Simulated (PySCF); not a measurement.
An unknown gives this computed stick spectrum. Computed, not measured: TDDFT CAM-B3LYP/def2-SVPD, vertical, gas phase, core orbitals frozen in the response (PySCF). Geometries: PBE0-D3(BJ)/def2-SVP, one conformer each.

| state | λ (nm) | f |
| --- | --- | --- |
| S1 | 207.4 | 0.0004 |
| S2 | 156.5 | 0.035 |
| S3 | 153.2 | 0.115 |
| S4 | 146.8 | 0.014 |
| S5 | 143.2 | 0.0023 |
| S6 | 141.8 | 0.0068 |
| S7 | 138.2 | 0.0092 |
| S8 | 134.9 | 0.0054 |
| S9 | 134.3 | 0.022 |
| S10 | 133.0 | 0.0019 |

**Question.** Which candidate is it? All have the formula C4H6O2.
A. `C1(O[C@@H](C)C1)=O`
B. `O(C)C(=O)C=C`
C. `C(=O)(C(=C)C)O`
D. `CCC(=O)C=O`

**Answer.** A. Its S1, at 5.98 eV, is the highest among the candidates; the nearest of the others has S1 at 5.17 eV. S1 is HOMO→LUMO+1 (89%). S1 has the pattern of n→π* at C=O. At the same level the other candidates give, for their lowest levels:
- `C=CC(=O)OC`: 241 nm (f 0.000); 192 nm (f 0.328); 176 nm (f 0.146); 164 nm (f 0.001); 154 nm (f 0.044); T1 3.85 eV; HOMO -9.65, LUMO -0.31 eV
- `C=C(C)C(=O)O`: 240 nm (f 0.000); 200 nm (f 0.309); 169 nm (f 0.066); 164 nm (f 0.007); 161 nm (f 0.000); T1 3.74 eV; HOMO -9.32, LUMO -0.32 eV
- `CCC(=O)C=O`: 434 nm (f 0.000); 274 nm (f 0.000); 186 nm (f 0.000); 178 nm (f 0.044); 171 nm (f 0.017); T1 2.30 eV; HOMO -9.03, LUMO -1.60 eV
Triplets come from the Tamm–Dancoff approximation.

Timing: 4 timed runs behind this (TDDFT CAM-B3LYP/def2-SVPD; inputs of 12 atoms) took 72 s to 2.4 min of wall time each, on one thread of Arm Neoverse V1 or Arm Neoverse V2 (where recorded). Some hosts were shared with other jobs.
